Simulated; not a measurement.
# Which is lower?

Two relaxed structures of C₃H₅S (charge +1), closed shell (PBE0-D4/def2-TZVP; forces vanish, vibrations not checked).

A:

```xyz
9
angstrom
C -0.2761 0.8984 -0.9990
C 0.2631 -0.3597 -0.4009
C 0.0403 -0.8026 0.7881
S -0.3757 -1.4510 2.1769
H -0.8143 0.6390 -1.9145
H -0.9351 1.4324 -0.3190
H 0.5663 1.5359 -1.2801
H 0.9304 -0.9818 -1.0074
H 0.6011 -0.9104 2.9560
```

B:

```
atom    x (Å)    y (Å)    z (Å)
  C1  -0.3295   0.9446  -1.0809
  C2   0.2162  -1.0327   2.1003
  C3   0.0864  -0.9094   0.9142
  S4  -0.2565  -0.8201  -0.7209
  H5  -0.4011   1.0246  -2.1672
  H6  -1.2454   1.3087  -0.6158
  H7   0.5514   1.4463  -0.6876
  H8   0.9747  -1.0942  -1.2187
  H9   0.3486  -1.1377   3.1576
```

Basis: def2-TZVPP; cores frozen in the correlated methods. B3LYP uses VWN-RPA correlation.

Problem. Which structure is lower at CCSD(T), and by how much? (To be estimated.)

Solution. By the calculation: A, by 0.772 eV (electronic energy, against the other). By their contacts, A is C₃H₅S ([CH3][CH][C][SH]), total charge +1 and B is C₃H₅S ([CH][C][SH][CH3]), total charge +1.

All methods give the same order:

| method | E(B) − E(A) (eV) |
| --- | --- |
| PBE-D4 | 0.978 |
| r2SCAN-D4 | 0.973 |
| PBE0-D4 | 0.929 |
| B3LYP-D4 | 0.930 |
| wB97M-V | 0.865 |
| HF | 0.876 |
| MP2 | 0.560 |
| CCSD | 0.773 |
| CCSD(T) | 0.772 |

T1 diagnostic: at most 0.019.

Labels in which every atom is bracketed show which atoms are joined, not bond orders.

For scale, one of the runs: CCSD(T)/def2-TZVPP, 205 basis functions, launched by `dft run in.yaml --threads 2 --pin off --events-out ev --progress --plain --max-ram 4352MiB`. The run took 64 s on 2 CPU threads of an Arm Neoverse V2 (shared host), with 2.6 GiB of host memory at its peak.
